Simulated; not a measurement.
A run for the program: R-wB97M-V/def2-TZVPPD on CH3Cl (SMILES CCl) with ghost functions. Files ending in .json are basis or fitting sets from the Basis Set Exchange.

Input:
```yaml
crystal:
  periodic: [false, false, false]
  atoms:
    - {symbol: C, position_ang: [0.49287274, 0.36851657, 3.91508843]}
    - {symbol: Cl, position_ang: [-0.76649666, -0.89924507, 3.73131800]}
    - {symbol: H, position_ang: [0.06097768, 1.19747109, 4.46765888]}
    - {symbol: H, position_ang: [1.32826172, -0.06031537, 4.46030667]}
    - {symbol: H, position_ang: [0.79855871, 0.68266889, 2.92201754]}
basis:
  gaussian:
    orbitals: def2-TZVPPD.json
    ghost_atoms:
      - {symbol: C, position_ang: [0.54158541, -0.47513715, 0.21440206]}
      - {symbol: C, position_ang: [-0.39644416, 0.46075376, 0.22515610]}
      - {symbol: H, position_ang: [0.53829570, -1.28306080, 0.93615322]}
      - {symbol: H, position_ang: [1.34178418, -0.47278051, -0.51613677]}
      - {symbol: H, position_ang: [-0.40370765, 1.26947999, -0.49598543]}
      - {symbol: H, position_ang: [-1.19576630, 0.44792732, 0.95627562]}
hamiltonian:
  xc: {name: wB97M-V}
scf: {lower_state_search: off}
```

Program output:

```
WARN dft: RAYON_NUM_THREADS=1 ignored (pool sized by the plan → 1); use --threads N
Functional definition: wB97M-V
these checks for a lower state are left out or cut short: stability, starts, cluster_reference, orbital_swaps, neighbouring_geometries, increment
integrals: 0.27 GiB planned
1198 factors; their error is unknown
integrals: 0.30 GiB planned
376 factors; integrals over basis functions are off by at most 3.1e-5 eV
mean field: 2.02 GiB planned
mean field evaluation 1: about -13607.0875 eV, gradient 2.1e1 eV
mean field evaluation 2: about -13607.6336 eV, gradient 1.4e1 eV
mean field evaluation 4: about -13608.0559 eV, gradient 4.7e-1 eV
mean field evaluation 8: about -13608.0669 eV, gradient 4.2e-1 eV
mean field evaluation 16: about -13608.0672 eV, gradient 1.5e-5 eV
mean field -13608.06716750 eV, -500.0872445263 hartree, gradient 7.7e-7 eV, S^2 0.000000; 0 other end points of the search recorded, 0 dependent functions left out
reference -13608.06723090 eV, -500.0872468564 hartree; 13, 13 occupied and 268, 268 virtual orbitals, 1198 factors
Total energy: -13608.06723090 eV, -500.0872468564 hartree
Checks for a lower state left out: stability, starts, cluster_reference, orbital_swaps, neighbouring_geometries, increment
```

Self-consistency was reached.

Cost: about 15 core-seconds (a rough figure).
